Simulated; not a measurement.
This script for a rigid scan of one bond length of C2H5B (charge +1), SMILES B[CH+][CH2] with the program's Python interface holds a mistake.

`scan_c2h5b.py`:
```python
'''Potential curve of C2H5B(+) along one bond.'''

import dft as az
import matplotlib.pyplot as plt
import numpy as np

config = {
    'basis': 'cc-pVDZ',
    'xc': 'b3lyp',
    'net_charge': 1,
}


def main() -> None:
    geometry_ang = [
        ('B', (1.1621, 0.1428, 0.3898)),
        ('C', (-0.0888, -0.6601, -0.0974)),
        ('C', (-1.3644, 0.037, -0.4363)),
        ('H', (2.1625, -0.4271, 0.6532)),
        ('H', (1.1116, 1.3186, 0.4958)),
        ('H', (-0.0285, -1.7389, -0.1902)),
        ('H', (-1.1995, 0.7534, -1.2683)),
        ('H', (-1.7549, 0.5742, 0.4534)),
    ]
    geometry = az.Crystal.molecule()
    for symbol, xyz in geometry_ang:
        geometry = geometry.atom(symbol, xyz)

    symbols = [site.symbol for site in geometry.cartesian_sites]
    start = np.array([site.position_ang for site in geometry.cartesian_sites])
    axis = (start[4] - start[0]) / np.linalg.norm(start[4] - start[0])
    moving = [4]
    lengths, energies = [1.04, 1.087, 1.134, 1.182, 1.229, 1.276, 1.323, 1.394], []
    for length in lengths:
        xyz = start.copy()
        xyz[moving] += (length - np.linalg.norm(start[4] - start[0])) * axis
        point = az.Crystal.molecule()
        for symbol, place in zip(symbols, xyz):
            point = point.atom(symbol, place.tolist())
        setup = (
            point.calculation()
            .basis(gaussian=config['basis'])
            .functional(config['xc'])
            .charge(config['net_charge'])
            .spin('collinear', total=4)
        )
        report = setup.run(threads=1, backend='cpu').report
        energies.append(report['free_energy_ev'])
        print(f'r = {length:6.3f} A  E = {energies[-1]:.5f} eV  <S^2> = {abs(report["mean_field"]["state"]["spin_squared"]):.3f}')

    # quartic fit about the minimum
    fit = np.polynomial.Polynomial.fit(lengths, np.array(energies) - min(energies), 4).convert()
    roots = [r.real for r in fit.deriv().roots() if abs(r.imag) < 1e-9 and fit.deriv(2)(r.real) > 0]
    r_e = min(roots, key=lambda r: abs(r - lengths[int(np.argmin(energies))]))
    print(f'minimum of the fit at {r_e:.4f} A, force constant {fit.deriv(2)(r_e):.2f} eV/A^2')
    plt.figure(figsize=(4.5, 3))
    plt.plot(lengths, np.array(energies) - min(energies), 'o-')
    plt.xlabel('bond length (A)')
    plt.ylabel('E - E(min) (eV)')
    plt.tight_layout()
    plt.savefig('scan.png', dpi=100)


if __name__ == '__main__':
    main()
```

Running `python scan_c2h5b.py` prints:
```text
Traceback (most recent call last):
  File "scan_c2h5b.py", line 65, in <module>
    main()
    ~~~~^^
  File "scan_c2h5b.py", line 47, in main
    report = setup.run(threads=1, backend='cpu').report
             ~~~~~~~~~^^^^^^^^^^^^^^^^^^^^^^^^^^
  ...
dft.GaussianBasisError: a molecule whose nuclei and cores have a total charge of 22 cannot have a net charge of 1 together with 4 unpaired electrons
```
(Library frames cut from the traceback.)

Find the fault and give the corrected script.

The fault: the count of unpaired electrons doesn't fit the count of electrons. The correction:

```diff
--- before
+++ after
@@ -44,3 +44,3 @@
             .charge(config['net_charge'])
-            .spin('collinear', total=4)
+            .spin('collinear', total=1)
         )
```

The mended script runs so:

```console
$ python scan_c2h5b.py
r =  1.040 A  E = -2818.34732 eV  <S^2> = 0.757
r =  1.087 A  E = -2818.56530 eV  <S^2> = 0.757
r =  1.134 A  E = -2818.69003 eV  <S^2> = 0.757
r =  1.182 A  E = -2818.74075 eV  <S^2> = 0.757
r =  1.229 A  E = -2818.73080 eV  <S^2> = 0.757
r =  1.276 A  E = -2818.67421 eV  <S^2> = 0.756
r =  1.323 A  E = -2818.58096 eV  <S^2> = 0.756
r =  1.394 A  E = -2818.38816 eV  <S^2> = 0.756
minimum of the fit at 1.1961 A, force constant 24.83 eV/A^2
```

Notes:
- Total energies depend on the basis set; only differences at equal settings carry meaning.
- The rest of the molecule is held rigid at a force-field or estimated start geometry, and the basis set is modest; single-reference methods fail as a bond breaks.
- The run takes the species as open-shell (spin multiplicity 2), which needn't be its ground state.
- b3lyp holds the VWN-RPA fit, as in Gaussian; the form of ORCA and Turbomole is b3lyp5.
- For an odd-electron ion, approximate functionals spread the charge over both fragments and lower the stretched end too much.
- Wall time of the script: 90 s on 1 thread of Arm Neoverse V1 (shared host), peak memory 0.29 GiB.
